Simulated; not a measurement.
CHCl$_{3}$, triplet, at the geometry of the source list (a higher spin typed on purpose: for a closed-shell molecule this is an excited state); MP2/STO-3G.

Input for the program:
Input:
```yaml
crystal:
  periodic: [false, false, false]
  atoms:
    - {symbol: Cl, position_ang: [-0.80000000, 1.48110000, -0.43510000]}
    - {symbol: C, position_ang: [0.00290000, 0.00110000, 0.11580000]}
    - {symbol: Cl, position_ang: [-0.90250000, -1.42970000, -0.40560000]}
    - {symbol: Cl, position_ang: [1.66890000, -0.06370000, -0.48340000]}
    - {symbol: H, position_ang: [0.03060000, 0.01120000, 1.20840000]}
basis:
  gaussian:
    orbitals: STO-3G
magnetization: {spin_polarized: true, initial_magnetization: 2}
correlation: {method: mp2}
```

What the program printed (banner, timings and long lists left out):

```
Functional definition: HF
377 factors; integrals over basis functions are off by at most 2.7e-5 eV
mean field evaluation 1: about -38128.9788 eV, gradient 1.9e1 eV
mean field evaluation 2: about -38129.1523 eV, gradient 1.9e1 eV
mean field evaluation 4: about -38132.5719 eV, gradient 1.7e0 eV
mean field evaluation 8: about -38132.6524 eV, gradient 1.7e-2 eV
mean field evaluation 16: about -38133.8537 eV, gradient 5.7e0 eV
mean field evaluation 32: about -38134.4910 eV, gradient 1.8e-6 eV
mean field evaluation 64: about -38134.4909 eV, gradient 5.2e-3 eV
mean field evaluation 96: about -38132.1029 eV, gradient 3.6e0 eV
mean field evaluation 128: about -38134.4907 eV, gradient 1.1e-1 eV
mean field evaluation 160: about -38134.4145 eV, gradient 1.3e0 eV
mean field -38134.49095157 eV, -1401.4166939839 hartree, gradient 1.8e-6 eV, S^2 2.005900; 8 other end points of the search recorded, 0 dependent functions left out
16 core orbitals not correlated
reference -38134.49095157 eV, -1401.4166939839 hartree; 14, 12 occupied and 3, 5 virtual orbitals, 377 factors
second order -1.62799482 eV of doubles, -0.00000000 eV of singles
Total energy: -38136.11894639 eV, -1401.4765216899 hartree
```
